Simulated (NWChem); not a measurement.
System: acetone (C₃H₆O); SMILES CC(C)=O

Results from NWChem. Medium grid unless said otherwise, to which SCAN and Minnesota functionals are sensitive. All runs use the structure optimised with PBE0/def2-SVP. B3LYP is NWChem's, with the RPA form of VWN correlation. Total energies of different functionals are on different scales.

| level | energy (Ha) | highest occupied level (eV) | orbital gap (eV) | dipole (D) |
|---|---|---|---|---|
| PBE/def2-SVP | -192.7673 | -5.38 | 4.05 | 2.66 |
| B3LYP/def2-SVP | -193.0133 | -6.79 | 6.38 | 2.79 |
| LDA (Slater exchange, VWN5)/def2-SVP | -191.3601 | -5.50 | 3.97 | 2.76 |
| BLYP/def2-SVP | -192.9273 | -5.26 | 4.09 | 2.62 |
| CAM-B3LYP/def2-SVP | -192.9126 | ___ | ___ | 2.85 |
| r2SCAN/def2-SVP | -192.8949 | -5.76 | 4.64 | 2.85 |

**Question.** What belongs in the gaps?

**Answer.** 
- CAM-B3LYP/def2-SVP, highest occupied level (eV): -8.51
- CAM-B3LYP/def2-SVP, orbital gap (eV): 9.63
